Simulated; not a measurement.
The cluster C5⁻. Charge -1, multiplicity 2. Geometry PBE-D4/def2-SVPD, basis def2-TZVPD.

| atom | x (Å) | y (Å) | z (Å) |
| --- | --- | --- | --- |
| C1 | -0.832 | 1.151 | -0.932 |
| C2 | -0.180 | 0.227 | -0.050 |
| C3 | -1.079 | 1.246 | 0.409 |
| C4 | 0.653 | -0.818 | 0.178 |
| C5 | 1.438 | -1.806 | 0.394 |

| run | HOMO (eV) | LUMO (eV) |
| --- | --- | --- |
| A | -0.90 | 0.44 |
| B | -0.60 | 0.25 |
| C | -4.92 | 4.64 |
| D | -0.54 | 0.34 |
| E | -1.81 | 1.05 |

Another isomer (doublet) lies 0.50 eV lower at PBE0-D4/def2-TZVPD; other spin states weren't run for this one.

HOMO and LUMO are taken over both spins.

Question: The runs used HF, PBE, PBE0, r2SCAN, revPBE. Estimate which is which.

Answer: A r2SCAN (0 % exact exchange); B PBE (0 % exact exchange); C HF (100 % exact exchange); D revPBE (0 % exact exchange); E PBE0 (25 % exact exchange). Exact exchange lowers occupied and raises empty levels; among semilocal functionals meta-GGAs tend to open the gap a little, and such runs are hard to tell apart. The gap grows from 0.85 eV (PBE) to 9.56 eV (HF). At HF/def2-TZVPD the charge -1 doublet is spin-contaminated (final ⟨S²⟩ up to 0.96, 0.75 for a pure state).

Timing: 5 timed runs behind this (inputs of 5 atoms) took 1.9 to 3.6 s of wall time each (median 2.5 s), on 4 threads of Arm Neoverse V2. Of these: PBE-D4/def2-TZVPD single point, 2.1 s; PBE0-D4/def2-TZVPD single point, 2.8 s. Each time covers all that its run computed. The hosts were shared, so the times are rough. The program was a development build.
